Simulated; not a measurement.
Relaxed structures of C2H2OS, singlet (PBE0-D4/def2-TZVP; forces vanish, vibrations not checked; lower isomers may exist, and structures with a doubtful reference or unclear bonds are left out; Å). Program: an electronic-structure code. Basis: def2-TZVPP. Cores are frozen in the correlated methods.

(1) Rank them by CCSD(T) energy, lowest first, and give each one's height above the lowest. Links in brackets join atoms within 1.22 times the sum of their covalent radii (1.1 for two metals). (Judge from chemistry; the value comes from the calculation.)
A.
C₂H₂OS ([C][C][SH][OH])
```
6
angstrom
O 0.5757 1.3393 -0.2614
C -0.2677 -2.3759 -0.4539
C -0.2174 -1.2092 0.0168
S -0.5001 0.3146 0.4512
H 0.2230 1.5728 -1.1310
H 0.1525 0.4449 1.6347
```
B.
C₂H₂OS (OC=C=S)
```
6
angstrom
O 0.5268 1.0586 -0.6821
C 0.0469 0.1835 0.2555
C -0.1717 -1.0830 -0.0118
S -0.4043 -2.5942 -0.2785
H 0.0907 1.9066 -0.5609
H -0.0883 0.5285 1.2778
```
C.
C₂H₂OS (O=CC=S)
```
6
angstrom
O 0.6407 0.6968 -0.7429
C 0.1533 0.2284 0.2452
C -0.4029 -1.1623 0.3396
S -0.1306 -2.3169 -0.7364
H -1.0069 -1.3469 1.2317
H 0.0738 0.8147 1.1845
```

T1 diagnostic: at most 0.018. The restricted Hartree–Fock reference is unstable towards an unrestricted one at one or more of these structures.

## Answers

(1) By the calculation: C (0.00 kcal/mol), B (12.89 kcal/mol), A (95.74 kcal/mol). Heights count from the lowest.

For scale, one of the runs: CCSD(T)/def2-TZVPP, 163 basis functions, launched by `dft run in.yaml --threads 2 --pin off --events-out ev --progress --plain --max-ram 4352MiB`. The run took 25 s on 2 CPU threads of an Arm Neoverse V2 (shared host), with 1.3 GiB of host memory at its peak.
